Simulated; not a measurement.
Equilibrium lattice constant a (Å) of 24 elemental metals, computed with PBE (PAW) and with LDA (plane waves, PAW). The set holds measured phases with no doubt noted on the run or the magnetic state but for the caveats below. 20 more of the class have both values but aren't in it, for one of these reasons: built or high-temperature cells, doubts on the run or the magnetic state, unlike cells, values of zero, layered or molecular crystals, cells that aren't cubic. Solids without a value at one level (not run, failed, or a magnetic order lost), or held back for tests, aren't counted.

All rows, in order of the shift (worked out from unrounded values):

| solid | PBE | LDA | shift (%) |
|---|---|---|---|
| bcc Cs | 6.162 | 5.766 | -6.42 |
| bcc Ba | 5.021 | 4.757 | -5.26 |
| bcc Rb | 5.670 | 5.376 | -5.17 |
| bcc K | 5.284 | 5.044 | -4.54 |
| fcc Sr | 6.030 | 5.793 | -3.93 |
| fcc Ag | 4.147 | 4.001 | -3.54 |
| bcc Na | 4.197 | 4.053 | -3.44 |
| fcc Ca | 5.526 | 5.337 | -3.42 |
| fcc Pb | 5.040 | 4.880 | -3.18 |
| fcc Cu | 3.629 | 3.518 | -3.06 |
| bcc Fe | 2.831 | 2.750 | -2.85 |
| fcc Ni | 3.519 | 3.423 | -2.72 |
| fcc Au | 4.158 | 4.047 | -2.66 |
| fcc Pd | 3.943 | 3.840 | -2.62 |
| bcc V | 2.997 | 2.926 | -2.36 |
| bcc Li | 3.435 | 3.363 | -2.09 |
| fcc Rh | 3.830 | 3.754 | -1.99 |
| bcc Ta | 3.319 | 3.253 | -1.98 |
| fcc Pt | 3.970 | 3.894 | -1.92 |
| bcc Nb | 3.310 | 3.247 | -1.90 |
| bcc Mo | 3.161 | 3.111 | -1.56 |
| fcc Ir | 3.871 | 3.811 | -1.54 |
| bcc W | 3.184 | 3.135 | -1.53 |
| fcc Al | 4.040 | 3.982 | -1.42 |

The shift from PBE to LDA has a median of -2.69 %, and eight in ten lie between -4.98 % and -1.55 %; LDA is the larger in 0 of 24.

The program's runs of these crystals have no spin polarisation, but for bcc Fe, fcc Ni.

Density-functional runs with spin start from parallel moments for bcc Fe, parallel moments for fcc Ni.

Spin–orbit coupling is left out, also for the solids with elements from indium on (bcc Ta, fcc Pt, bcc Ba, bcc W, fcc Ir, bcc Cs, fcc Pb, fcc Au); its size isn't shown.

The program's density-functional and Hartree–Fock values are scalar-relativistic unless marked +SOC, with PAW data made under PBE.
